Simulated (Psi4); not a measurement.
# C2HF3 (trifluoroethylene): DSD-PBEP86/def2-SVPD (density fitting for correlation), part 2 of 2

Psi4 1.11. Earlier steps stand in the parts before.

### Step 3. The triplet

File input.inp:

```
memory 1600 mb

molecule molecule1 {
  0 3
  F
  C 1 1.332299
  C 2 1.320226 1 120.77303
  F 3 1.307647 2 125.15623 1 -0.00329
  F 3 1.312476 4 111.93406 2 179.99605
  H 2 1.079582 3 122.82721 4 -179.99264
  symmetry c1
}

set basis def2-SVPD
set reference uks
set puream true
set e_convergence 1e-09
set d_convergence 1e-08
set scf_type pk
set dft_radial_points 99
set dft_spherical_points 590
set num_frozen_docc 5
set maxiter 200

E, wfn = energy('dsd-pbep86', return_wfn=True)
```

Run with:

```console
psi4 -i input.inp -o input.out -n 1
```

input.out:

```text
Psi4 1.11 release

   => Loading Basis Set <=

    Name: DEF2-SVPD
    Role: ORBITAL
    Keyword: BASIS

         ---------------------------------------------------------
                                   SCF
                              UKS Reference
                        1 Threads,   1525 MiB Core
         ---------------------------------------------------------

  ==> Geometry <==

    Molecular point group: c1
    Full point group: C1

    Geometry (in Angstrom), charge = 0, multiplicity = 3:

       Center              X                  Y                   Z               Mass
    ------------   -----------------  -----------------  -----------------  -----------------
         F            0.000016937494     0.967663494086    -1.621665604414    18.998403162730
         C            0.000016937494     0.967663494086    -0.289366604414    12.000000000000
         C            0.000016937494    -0.166675778487     0.386111822906    12.000000000000
         F           -0.000044452376    -1.360613175720    -0.147230622742    18.998403162730
         F           -0.000003725338    -0.215609419553     1.697675297894    18.998403162730
         H            0.000185562412     1.934659790305     0.190649467596     1.007825032230

  Running in c1 symmetry.

  Rotational constants: A =      0.35831  B =      0.12958  C =      0.09516 [cm^-1]
  Rotational constants: A =  10741.84550  B =   3884.60796  C =   2852.90338 [MHz]
  Nuclear repulsion =  173.973909180387977

  Charge       = 0
  Multiplicity = 3
  Electrons    = 40
  Nalpha       = 21
  Nbeta        = 19

  ==> Algorithm <==

  SCF Algorithm Type is PK.
  DIIS enabled.
  MOM disabled.
  Fractional occupation disabled.
  Guess Type is SAD.
  Energy threshold   = 1.00e-09
  Density threshold  = 1.00e-08
  Integral threshold = 1.00e-12

  ==> Primary Basis <==

  Basis Set: DEF2-SVPD
    Blend: DEF2-SVPD
    Number of shells: 47
    Number of basis functions: 117
    Number of Cartesian functions: 127
    Spherical Harmonics?: true
    Max angular momentum: 2

  ==> DFT Potential <==

   => LibXC <=

    Version 7.1.2

   => Composite Functional: DSD-PBEP86 <=

    DSD-PBEP86 SCS Double Hybrid XC Functional (not dispersion corrected)

    Deriv               =              1
    GGA                 =           TRUE
    Meta                =          FALSE

    Exchange Hybrid     =           TRUE
    MP2 Hybrid          =           TRUE

   => Exchange Functionals <=

    0.2800     XC_GGA_X_PBE

   => Exact (HF) Exchange <=

    0.7200               HF

   => Correlation Functionals <=

    0.4400     XC_GGA_C_P86

   => MP2 Correlation <=

    MP2 SCS Hybrid      =           TRUE
    MP2 OS Alpha        =       0.510000
    MP2 SS Alpha        =       0.360000

   => LibXC Density Thresholds  <==

    XC_GGA_C_P86:  1.00E-15
    XC_GGA_X_PBE:  1.00E-15

   => Molecular Quadrature <=

    Radial Scheme          =       TREUTLER
    Pruning Scheme         =           NONE
    Nuclear Scheme         =       TREUTLER

    Blocking Scheme        =         OCTREE
    BS radius alpha        =              1
    Pruning alpha          =              1
    Radial Points          =             99
    Spherical Points       =            590
    Total Points           =         337938
    Total Blocks           =           2478
    Max Points             =            256
    Max Functions          =            115
    Weights Tolerance      =       1.00E-15

  ==> Integral Setup <==

  Using in-core PK algorithm.
   Calculation information:
      Number of atoms:                   6
      Number of AO shells:              47
      Number of primitives:             79
      Number of atomic orbitals:       127
      Number of basis functions:       117

      Integral cutoff                 1.00e-12
      Number of threads:                 1

  Performing in-core PK
  Using 47658312 doubles for integral storage.
  We computed 609084 shell quartets total.
  Whereas there are 636756 unique shell quartets.

  ==> DiskJK: Disk-Based J/K Matrices <==

    J tasked:                  Yes
    K tasked:                  Yes
    wK tasked:                  No
    Memory [MiB]:             1029
    Schwarz Cutoff:          1E-12

  Cached 11.1% of DFT collocation blocks in 0.111 [GiB].

  Minimum eigenvalue in the overlap matrix is 9.5829575253E-05.
  Reciprocal condition number of the overlap matrix is 1.1303173993E-05.
    Using symmetric orthogonalization.

  ==> Pre-Iterations <==

  SCF Guess: Superposition of Atomic Densities via on-the-fly atomic UHF (no occupation information).

   -------------------------
    Irrep   Nso     Nmo
   -------------------------
     A        117     117
   -------------------------
    Total     117     117
   -------------------------

  ==> Iterations <==

                        Total Energy        Delta E     RMS |[F,P]|

   @UKS iter SAD:  -374.56732829162723   -3.74567e+02   0.00000e+00
   @UKS iter   1:  -374.74837573500537   -1.81047e-01   2.73990e-03 DIIS/ADIIS
   @UKS iter   2:  -374.78540628892091   -3.70306e-02   1.53234e-03 DIIS/ADIIS
   @UKS iter   3:  -374.79625907548638   -1.08528e-02   4.92961e-04 DIIS/ADIIS
   @UKS iter   4:  -374.79811180925037   -1.85273e-03   1.27489e-04 DIIS/ADIIS
   @UKS iter   5:  -374.79842786759275   -3.16058e-04   6.08563e-05 DIIS
   @UKS iter   6:  -374.79848986740677   -6.19998e-05   3.03087e-05 DIIS
   @UKS iter   7:  -374.79850405060608   -1.41832e-05   1.19967e-05 DIIS
   @UKS iter   8:  -374.79850559408123   -1.54348e-06   3.54652e-06 DIIS
   @UKS iter   9:  -374.79850580208790   -2.08007e-07   9.23148e-07 DIIS
   @UKS iter  10:  -374.79850581438944   -1.23015e-08   4.42238e-07 DIIS
   @UKS iter  11:  -374.79850581628119   -1.89175e-09   1.82588e-07 DIIS
   @UKS iter  12:  -374.79850581665841   -3.77213e-10   5.03516e-08 DIIS
   @UKS iter  13:  -374.79850581670377   -4.53610e-11   1.73674e-08 DIIS
   @UKS iter  14:  -374.79850581671042   -6.65068e-12   5.31421e-09 DIIS
  Energy and wave function converged.

  ==> Post-Iterations <==

   Electrons on quadrature grid:
      Nalpha   =   20.9999998932 ; deviation = -1.068e-07
      Nbeta    =   18.9999998677 ; deviation = -1.323e-07
      Ntotal   =   39.9999997608 ; deviation = -2.392e-07

   @Spin Contamination Metric:   1.489144727E-02
   @S^2 Expected:                2.000000000E+00
   @S^2 Observed:                2.014891447E+00
   @S   Expected:                1.000000000E+00
   @S   Observed:                1.000000000E+00

    Orbital Energies [Eh]
    ---------------------

    Alpha Occupied:

       1A    -25.799868     2A    -25.794249     3A    -25.791742
       4A    -11.028151     5A    -10.981152     6A     -1.564476
       7A     -1.515060     8A     -1.496698     9A     -1.026257
      10A     -0.830684    11A     -0.758366    12A     -0.751550
      13A     -0.745286    14A     -0.679247    15A     -0.676338
      16A     -0.645191    17A     -0.631895    18A     -0.600486
      19A     -0.557706    20A     -0.466820    21A     -0.210243

    Alpha Virtual:

      22A      0.061376    23A      0.092333    24A      0.120270
      25A      0.152903    26A      0.158089    27A      0.175615
      28A      0.186218    29A      0.201265    30A      0.213373
      31A      0.214982    32A      0.238453    33A      0.247399
      34A      0.252511    35A      0.276788    36A      0.299067
      37A      0.341845    38A      0.365613    39A      0.392126
      40A      0.399964    41A      0.400251    42A      0.419561
      43A      0.433392    44A      0.455357    45A      0.471257
      46A      0.509485    47A      0.552971    48A      0.578774
      49A      0.614068    50A      0.636120    51A      0.639364
      52A      0.671424    53A      0.681643    54A      0.714721
      55A      0.734484    56A      0.740981    57A      0.746774
      58A      0.781973    59A      0.798576    60A      0.802398
      61A      0.828999    62A      0.834830    63A      0.855283
      64A      0.861160    65A      0.874644    66A      0.890545
      67A      0.923190    68A      1.002827    69A      1.007039
      70A      1.037419    71A      1.079135    72A      1.092754
      73A      1.168783    74A      1.206868    75A      1.257733
      76A      1.296645    77A      1.373425    78A      1.509045
      79A      1.574424    80A      1.741446    81A      1.832556
      82A      1.860437    83A      1.901932    84A      1.979515
      85A      1.989487    86A      1.992693    87A      2.038436
      88A      2.060644    89A      2.090476    90A      2.138162
      91A      2.149536    92A      2.209979    93A      2.352490
      94A      2.387585    95A      2.406444    96A      2.466509
      97A      2.541904    98A      2.559003    99A      2.580162
     100A      2.767074   101A      2.948966   102A      3.191646
     103A      3.520802   104A      3.534413   105A      3.548064
     106A      3.548929   107A      3.577762   108A      3.592052
     109A      3.619975   110A      3.640374   111A      3.658439
     112A      3.723970   113A      3.807116   114A      4.003856
     115A      4.144637   116A      4.244022   117A      4.360858

    Beta Occupied:

       1A    -25.795878     2A    -25.789782     3A    -25.786629
       4A    -11.002452     5A    -10.959027     6A     -1.548829
       7A     -1.501441     8A     -1.486922     9A     -0.953584
      10A     -0.804686    11A     -0.750092    12A     -0.739473
      13A     -0.673280    14A     -0.664604    15A     -0.625149
      16A     -0.615239    17A     -0.598506    18A     -0.597953
      19A     -0.544997

    Beta Virtual:

      20A     -0.045121    21A      0.067310    22A      0.095941
      23A      0.128157    24A      0.161460    25A      0.161861
      26A      0.176802    27A      0.185729    28A      0.194453
      29A      0.205390    30A      0.221688    31A      0.239423
      32A      0.240446    33A      0.249915    34A      0.273634
      35A      0.315412    36A      0.334949    37A      0.345528
      38A      0.372814    39A      0.396502    40A      0.419079
      41A      0.419273    42A      0.426593    43A      0.451146
      44A      0.485413    45A      0.490593    46A      0.517190
      47A      0.559003    48A      0.590250    49A      0.628767
      50A      0.651996    51A      0.652543    52A      0.682085
      53A      0.693780    54A      0.742024    55A      0.743852
      56A      0.749312    57A      0.769248    58A      0.784508
      59A      0.801328    60A      0.822148    61A      0.836057
      62A      0.836946    63A      0.858590    64A      0.868306
      65A      0.891101    66A      0.907231    67A      0.925846
      68A      1.005377    69A      1.009626    70A      1.097241
      71A      1.102419    72A      1.111857    73A      1.179582
      74A      1.218223    75A      1.269521    76A      1.318862
      77A      1.383524    78A      1.574233    79A      1.615400
      80A      1.778997    81A      1.860051    82A      1.870075
      83A      1.910647    84A      1.987710    85A      2.000440
      86A      2.034010    87A      2.046603    88A      2.080633
      89A      2.117225    90A      2.173314    91A      2.193841
      92A      2.219889    93A      2.382630    94A      2.420941
      95A      2.435263    96A      2.471767    97A      2.551988
      98A      2.582660    99A      2.628343   100A      2.785509
     101A      2.965284   102A      3.202013   103A      3.528531
     104A      3.544251   105A      3.557495   106A      3.557847
     107A      3.588853   108A      3.596254   109A      3.634571
     110A      3.650445   111A      3.674656   112A      3.742385
     113A      3.810043   114A      4.007887   115A      4.151690
     116A      4.252237   117A      4.367365

    Final Occupation by Irrep:
              A
    DOCC [    19 ]
    SOCC [     2 ]
    NA   [    21 ]
    NB   [    19 ]

  @UKS Final Energy:  -374.79850581671042

   => Energetics <=

    Nuclear Repulsion Energy =            173.9739091803879774
    One-Electron Energy =                -864.9102471818805498
    Two-Electron Energy =                 328.2448425267731977
    DFT Exchange-Correlation Energy =     -12.1070103419910247
    Empirical Dispersion Energy =           0.0000000000000000
    VV10 Nonlocal Energy =                  0.0000000000000000
    Total Energy =                       -374.7985058167104171

  UHF NO Occupations:
  HONO-2 :   19  A 1.9970039
  HONO-1 :   20  A 1.0000000
  HONO-0 :   21  A 1.0000000
  LUNO+0 :   22  A 0.0029961
  LUNO+1 :   23  A 0.0019882
  LUNO+2 :   24  A 0.0008515
  LUNO+3 :   25  A 0.0005378

Computation Completed

Properties will be evaluated at   0.000000,   0.000000,   0.000000 [a0]

Properties computed using the SCF density matrix

 Multipole Moments:

 ------------------------------------------------------------------------------------
     Multipole            Electronic (a.u.)      Nuclear  (a.u.)        Total (a.u.)
 ------------------------------------------------------------------------------------

 L = 1.  Multiply by 2.5417464519 to convert [e a0] to [Debye]
 Dipole X            :         -0.0001327            0.0002034            0.0000707
 Dipole Y            :         -1.8566632            2.3877713            0.5311081
 Dipole Z            :         -0.0382157            0.2459146            0.2076989
 Magnitude           :                                                    0.5702760

 ------------------------------------------------------------------------------------

	total time  =         69 seconds =       1.15 minutes

   => Loading Basis Set <=

    Name: (DEF2-SVPD AUX)
    Role: RIFIT
    Keyword: DF_BASIS_MP2

	 --------------------------------------------------------
	                          DF-MP2
	      2nd-Order Density-Fitted Moller-Plesset Theory
	              UMP2 Wavefunction,   1 Threads

	 --------------------------------------------------------

	 --------------------------------------------------------
	                 NBF =   117, NAUX =   343
	 --------------------------------------------------------
	   CLASS    FOCC     OCC    AOCC    AVIR     VIR    FVIR
	   ALPHA       5      21      16      96      96       0
	    BETA       5      19      14      98      98       0
	 --------------------------------------------------------

	-----------------------------------------------------------
	 ==================> DF-MP2 Energies <====================
	-----------------------------------------------------------
	 Reference Energy          =    -374.7985058167104171 [Eh]
	 Singles Energy            =      -0.0000000000000000 [Eh]
	 Same-Spin Energy          =      -0.2479062632414376 [Eh]
	 Opposite-Spin Energy      =      -0.6421597787523454 [Eh]
	 Correlation Energy        =      -0.8900660419937829 [Eh]
	 Total Energy              =    -375.6885718587042220 [Eh]
	-----------------------------------------------------------
	 ================> DF-SCS-MP2 Energies <==================
	-----------------------------------------------------------
	 SCS Same-Spin Scale       =       0.3600000000000000 [-]
	 SCS Opposite-Spin Scale   =       0.5100000000000000 [-]
	 SCS Same-Spin Energy      =      -0.0892462547669175 [Eh]
	 SCS Opposite-Spin Energy  =      -0.3275014871636961 [Eh]
	 SCS Correlation Energy    =      -0.8532271555832937 [Eh]
	 SCS Total Energy          =    -375.6517329722937006 [Eh]
	-----------------------------------------------------------

    DSD-PBEP86 Energy Summary
    -------------------------
    DFT Reference Energy                  =  -374.7985058167104171
    Scaled MP2 Correlation                =    -0.4167477419306136
    @Final double-hybrid DFT total energy =  -375.2152535586410522

	total time  =          1 seconds =       0.02 minutes

    Psi4 run time: 0:01:10.02
```

It took 73 s on 1 thread of Intel Xeon Platinum 8488C (Sapphire Rapids), shared host; peak memory 0.7 GiB.

### Step 4. Summary of results

The summary covers parts 1 to 2.

At DSD-PBEP86/def2-SVPD (density fitting for correlation), 5 core orbitals frozen:

| quantity | value |
| --- | --- |
| singlet: total energy | -375.39154 Eh |
| singlet: HOMO energy (SCF part's orbitals) | -9.87 eV |
| singlet: LUMO energy (SCF part's orbitals) | 1.78 eV |
| singlet: HOMO–LUMO gap (SCF part's orbitals) | 11.65 eV |
| triplet: total energy | -375.21525 Eh |
| triplet: HOMO energy (SCF part's orbitals) (highest over α and β) | -5.72 eV |
| triplet: LUMO energy (SCF part's orbitals) (lowest over α and β) | -1.23 eV |
| triplet: ⟨S²⟩ | 2.015 |
| vertical energy of the triplet above the singlet | 4.797 eV |

**Reading.** At this shape the triplet lies 4.80 eV (463 kJ/mol) above the singlet.
